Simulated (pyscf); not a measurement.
**1,1-elimination: `[OH][CH2][SiH3]` -> `[SiH4]` + `[CH][OH]` [singlet]**

Gas phase, singlet surface, charge 0. Bonds broken: Si1–C4, C4–H7. Bonds formed: Si1–H7. PySCF, gas phase, ωB97X-D3(BJ)/def2-SVP geometries. MP2 and CC: frozen core, UHF for open shells. ΔMP2 is the change of the MP2 total energy from the triple- to the quadruple-zeta basis.

Transition state (Å):

```xyz
9

Si     0.7429    -0.3502    -0.1496
H      1.2146    -1.6206     0.4715
H      1.3380    -0.1854    -1.5064
C     -1.8187     0.1393     0.5262
O     -1.7700     1.4712     0.5612
H      1.1315     0.8128     0.7031
H     -0.8485    -0.3892    -0.3874
H     -1.3883    -0.2898     1.4721
H     -1.2791     1.8250     1.3198
```

One imaginary mode, 548i cm⁻¹; descent along it reached the two sides named.

```tsv
bond	change	reactant side (Å)	saddle	product side
Si1–C4	breaks	1.899	2.7	3.8
C4–H7	breaks	1.103	1.434	3.5
Si1–H7	forms	2.492	1.609	1.489
```

Electronic energies relative to the reactant's lowest minimum found (kJ/mol):

```tsv
level	barrier	reaction energy	reverse barrier
ωB97X-D3(BJ)/def2-TZVP	346.9	+304.8	42.2
PBE/def2-TZVP	305.8	+304.4	1.4
r²SCAN/def2-TZVP	320.0	+312.0	8.0
B3LYP-D3(BJ)/def2-TZVP	322.2	+295.3	27.0
PBE0-D3(BJ)/def2-TZVP	332.7	+318.4	14.3
M06-2X/def2-TZVP	343.0	+305.6	37.4
ωB97M-D3(BJ)/def2-TZVP	336.1	+292.6	43.5
HF/def2-TZVP	361.4	+252.7	108.7
MP2/def2-QZVPP	360.5	+322.2	38.3
CCSD/def2-TZVPP	347.1	+290.4	56.7
CCSD(T)/def2-TZVPP	338.6	+292.4	46.2
CCSD(T)/def2-TZVPP + ΔMP2(QZVPP)	340.5	+297.7	42.8
```

With CCSD(T)/def2-TZVPP + ΔMP2(QZVPP) energies and thermal terms (ideal gas, 1 atm, RRHO with modes under 100 cm⁻¹ raised to 100, one conformer, R ln 2 for chiral ones without a mode under 150 cm⁻¹), in kJ/mol:

```csv
T (K),ΔH‡,ΔG‡,ΔH,ΔG
298,322.5,319.7,+280.4,+239.4
600,322.1,317.1,+278.3,+198.5
900,321.5,314.8,+274.9,+159.3
1200,320.7,312.6,+271.1,+121.4
```

HO–CH₂–SiH₃ lies 204.6 kJ/mol over its isomer H₃C–SiH₂–OH (electronic energy, ωB97M-D3(BJ)). :HC–OH [singlet] lies 212.3 kJ/mol over its isomer H₂C=O (electronic energy, ωB97M-D3(BJ)). One saddle was located; it need not be the lowest between these sides. The CCSD(T) − MP2 part came from the unnamed code, without density fitting, on the same reference.
